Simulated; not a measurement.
Input for the program: R-CCSD(T)/aug-cc-pVDZ on CH2O (SMILES C=O) with ghost functions.

Input:
```yaml
crystal:
  periodic: [false, false, false]
  atoms:
    - {symbol: C, position_ang: [0.53482594, 0.35369837, 3.15491942]}
    - {symbol: O, position_ang: [0.71112801, -0.66706572, 2.54884473]}
    - {symbol: H, position_ang: [0.13985662, 1.26208066, 2.66342887]}
    - {symbol: H, position_ang: [0.75919196, 0.43559775, 4.23557870]}
basis:
  gaussian:
    orbitals: aug-cc-pVDZ
    ghost_atoms:
      - {symbol: C, position_ang: [-0.23779927, 0.42744855, -0.08653006]}
      - {symbol: O, position_ang: [-0.15904852, -0.39719256, -0.84732123]}
magnetization: {spin_polarized: false}
correlation: {method: ccsd_t, electrons: outside_noble_gas}
scf: {lower_state_search: off}
```

Give the final energy of this run.

-114.2448 hartree (reference determinant -113.8857, T1 diagnostic 0.016).

How many basis functions does it have, and what does it roughly cost on one machine?

110 functions; around 7 core-seconds (rough).
